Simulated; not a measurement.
Born–Oppenheimer molecular dynamics of CH₂BN (5 atoms, charge 0, multiplicity 1). It starts at the highest image of a converged band. Of that band: The profile has 3 maxima (images 1, 3, 5) with wells between them (images 2, 4): this band takes more than one step, which may be the mechanism or a detour left from its start path. Neighbouring images differ by up to 1.7 eV, so the band resolves the path poorly. A vibrational analysis at the climbing image gives one clearly imaginary mode, 739i cm⁻¹: a first-order saddle point.

Theory: RKS PBE0-D4/def2-SVP.

```
ensemble                      : NVE (velocity Verlet)
time step                     : 0.5 fs
steps asked                   : 200
starting velocities drawn for : 300 K
seed                          : 11760
```

Frames 5 fs apart, positions in Å, forces in eV/Å.

Velocities at 10.0 fs (Å/ps):

```
B 1.31 7.19 3.26
C 7.69 -2.53 2.39
N -7.73 -4.79 -5.16
H -2.33 11.27 -1.55
H 4.09 8.32 9.76
```

```xyz
5
Properties=species:S:1:pos:R:3:forces:R:3 time_fs=10.0 energy_less_start_eV=-0.059 T=454
B -0.847 -0.416 -0.178 0.96 1.05 0.12
C 0.504 -0.803 0.194 0.95 -0.30 0.77
N 0.603 0.472 0.553 -1.16 -1.25 -0.89
H -1.700 -0.017 -0.876 -0.63 0.25 -0.04
H 1.559 0.820 0.369 -0.12 0.26 0.04
5
Properties=species:S:1:pos:R:3:forces:R:3 time_fs=15.0 energy_less_start_eV=-0.470 T=1514
B -0.828 -0.363 -0.161 1.57 2.33 0.15
C 0.551 -0.825 0.212 0.78 -2.29 0.34
N 0.555 0.442 0.517 -2.03 -0.19 -1.56
H -1.745 0.052 -0.852 0.29 -0.13 0.75
H 1.500 0.876 0.440 -0.61 0.29 0.31
5
Properties=species:S:1:pos:R:3:forces:R:3 time_fs=20.0 energy_less_start_eV=-1.671 T=4607
B -0.771 -0.263 -0.138 3.27 1.82 1.16
C 0.612 -0.888 0.238 -0.35 -1.27 0.04
N 0.473 0.405 0.455 -1.75 -0.66 -1.69
H -1.761 0.103 -0.683 -0.25 -0.04 0.21
H 1.308 1.012 0.585 -0.91 0.16 0.27
5
Properties=species:S:1:pos:R:3:forces:R:3 time_fs=25.0 energy_less_start_eV=-1.579 T=4363
B -0.664 -0.131 -0.100 -6.63 -4.28 -3.17
C 0.666 -0.973 0.264 -1.69 1.65 -0.44
N 0.375 0.363 0.373 8.31 3.43 3.96
H -1.796 0.132 -0.445 0.44 -0.22 0.07
H 0.921 1.164 0.767 -0.43 -0.57 -0.42
5
Properties=species:S:1:pos:R:3:forces:R:3 time_fs=30.0 energy_less_start_eV=-0.896 T=2603
B -0.679 -0.087 -0.122 -2.78 -5.35 -2.07
C 0.687 -1.028 0.281 -2.17 3.39 -0.69
N 0.401 0.371 0.348 4.62 1.97 3.34
H -1.797 0.126 -0.209 -1.38 0.27 -0.51
H 0.473 1.239 0.900 1.71 -0.28 -0.06
5
Properties=species:S:1:pos:R:3:forces:R:3 time_fs=35.0 energy_less_start_eV=-0.672 T=2032
B -0.765 -0.153 -0.188 3.61 -0.42 2.34
C 0.666 -1.017 0.285 -2.01 3.68 -0.68
N 0.503 0.411 0.380 -4.55 -2.71 -1.04
H -1.978 0.156 -0.077 1.31 -0.28 -0.66
H 0.404 1.228 0.996 1.65 -0.27 0.04
5
Properties=species:S:1:pos:R:3:forces:R:3 time_fs=40.0 energy_less_start_eV=-1.045 T=2991
B -0.778 -0.234 -0.210 3.63 1.72 2.59
C 0.607 -0.936 0.277 -0.13 0.94 -0.34
N 0.538 0.411 0.398 -5.08 -1.37 -0.62
H -1.945 0.136 -0.099 0.75 -0.25 -0.66
H 0.725 1.163 1.111 0.82 -1.04 -0.98
5
Properties=species:S:1:pos:R:3:forces:R:3 time_fs=45.0 energy_less_start_eV=-1.273 T=3578
B -0.712 -0.280 -0.177 0.37 3.08 0.99
C 0.548 -0.847 0.260 3.24 -6.96 -0.10
N 0.494 0.391 0.404 -1.17 4.23 1.23
H -1.803 0.079 -0.280 -1.03 0.12 -0.60
H 1.188 0.937 1.045 -1.41 -0.47 -1.51
5
Properties=species:S:1:pos:R:3:forces:R:3 time_fs=50.0 energy_less_start_eV=-1.102 T=3140
B -0.647 -0.260 -0.127 -5.39 2.57 -1.68
C 0.550 -0.879 0.244 2.98 -4.94 0.58
N 0.427 0.427 0.427 1.97 0.95 0.29
H -1.792 0.025 -0.563 1.29 -0.34 0.53
H 1.401 0.635 0.667 -0.85 1.77 0.28
5
Properties=species:S:1:pos:R:3:forces:R:3 time_fs=55.0 energy_less_start_eV=-0.893 T=2602
B -0.674 -0.189 -0.104 1.30 -1.36 -0.03
C 0.602 -1.001 0.237 -1.71 2.43 0.60
N 0.391 0.481 0.454 2.36 -2.96 -1.06
H -1.599 -0.079 -0.772 -1.45 0.49 -0.28
H 1.379 0.696 0.332 -0.51 1.40 0.77
5
Properties=species:S:1:pos:R:3:forces:R:3 time_fs=60.0 energy_less_start_eV=-0.638 T=1944
B -0.694 -0.141 -0.091 0.61 -1.76 -1.25
C 0.628 -1.084 0.243 -2.35 4.90 0.86
N 0.396 0.488 0.464 2.54 -3.48 -2.06
H -1.597 -0.094 -0.959 0.46 0.37 1.30
H 1.207 1.085 0.170 -1.26 -0.03 1.15
5
Properties=species:S:1:pos:R:3:forces:R:3 time_fs=65.0 energy_less_start_eV=-1.016 T=2919
B -0.694 -0.132 -0.100 1.89 -1.84 -0.11
C 0.609 -1.072 0.265 -1.43 4.61 0.52
N 0.438 0.440 0.441 -0.12 -0.88 -1.82
H -1.563 -0.019 -0.903 -0.51 0.28 0.36
H 0.813 1.439 0.270 0.17 -2.18 1.06
```

Of the whole run (100 fs, mean temperature of the second half 2983 K): The conserved energy stayed within 0.89 meV per atom of its start (net change -0.23 meV per atom), so the integration is sound. The system heated up, since it started high on the potential surface and ran downhill. A run of 0.1 ps of so small a system gives no equilibrium averages. The orbitals stay closed-shell, which can raise the energy where a bond breaks towards radicals; this wasn't checked here.

The run took 4 min on 1 thread of Intel(R) Xeon(R) Processor @ 2.70GHz, on a shared host, peak memory 0.11 GiB.
